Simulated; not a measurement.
Compare A (`C=C(C)CS`) with its isomer B (`C[C@H]1C[C@@H]1S`).

Isolated molecules relaxed with PBE0-D4/def2-TZVP; ΔE leaves out vibrations. CBS: MP2 limit from def2 TZ/QZ plus the TZ coupled-cluster correction, frozen cores. Functionals use def2-TZVPP. B3LYP here is the variant with VWN-RPA as its local correlation; programs differ in this. One conformer a species, not always the lowest.

A:

Z-matrix (Å, degrees):
```
C
C 1 1.494
H 1 1.093 2 110.6
H 1 1.095 2 110.5 3 118.1
H 1 1.090 2 111.5 3 -121.3
C 2 1.496 1 116.8 3 -56.1
C 2 1.330 1 122.9 3 124.1
S 6 1.821 2 113.6 1 66.6
H 6 1.094 2 110.8 1 -49.7
H 6 1.090 2 111.2 1 -169.6
H 7 1.084 2 121.4 1 -0.3
H 7 1.085 2 121.4 1 179.5
H 8 1.343 6 96.1 2 59.7
```

B:

```xyz
13

C     0.210   -1.486    0.699
C     0.244   -0.372   -0.306
C    -1.026    0.246   -0.799
C    -0.120    1.020    0.117
S     0.696    2.440   -0.572
H    -0.608   -1.346    1.411
H     0.061   -2.452    0.210
H     1.142   -1.538    1.268
H     1.043   -0.426   -1.038
H    -1.963   -0.107   -0.384
H    -1.075    0.559   -1.834
H    -0.463    1.144    1.138
H     1.859    2.318    0.092
```

Problem. Which isomer does CCSD(T)/CBS put lower? Give the gap. (Estimate.)

Solution. The calculation gave: A, by 32.7 kJ/mol.

Problem. Give E(B) − E(A) in kJ/mol with B3LYP-D4, ωB97M-V, PBE-D4, MP2/def2-TZVPP, CCSD/def2-TZVPP, CCSD(T)/def2-TZVPP, HF/def2-TZVPP. (An estimate is asked.)

Solution. The calculation gave: B3LYP-D4 39.7, ωB97M-V 25.1, PBE-D4 24.5, MP2/def2-TZVPP 21.8, CCSD/def2-TZVPP 29.9, CCSD(T)/def2-TZVPP 31.6, HF/def2-TZVPP 38.5. None reverses the order clearly.

Largest T1 diagnostic: 0.010.

In def2-TZVPP, CCSD(T) changes the Hartree–Fock value by −6.8 kJ/mol (the triples alone add +1.8 kJ/mol) and MP2 changes it by −16.7 kJ/mol. From PBE to PBE0 (25 % exact exchange), in def2-TZVPP and without D4, E(B) − E(A) moves by −6.8 kJ/mol.

Wall-clock times of runs on species here (13 atoms): PBE-D4/def2-TZVPP single point (2 runs), 1.9 to 2.7 s each; PBE0-D4/def2-TZVPP single point (2 runs), 2.2 to 2.8 s each; B3LYP-D4/def2-TZVPP single point (2 runs), 3.5 to 4.6 s each; wB97M-V/def2-TZVPP single point (2 runs), 7.5 to 11 s each; PBE0-D4/def2-TZVP relaxation (2 runs), 16 to 23 s each; CCSD(T)/def2-TZVPP single point (2 runs), 1.9 to 3 min each. They ran on 4 threads of AMD EPYC 9R14 or Arm Neoverse V2. The hosts were shared, and the program was a development build.
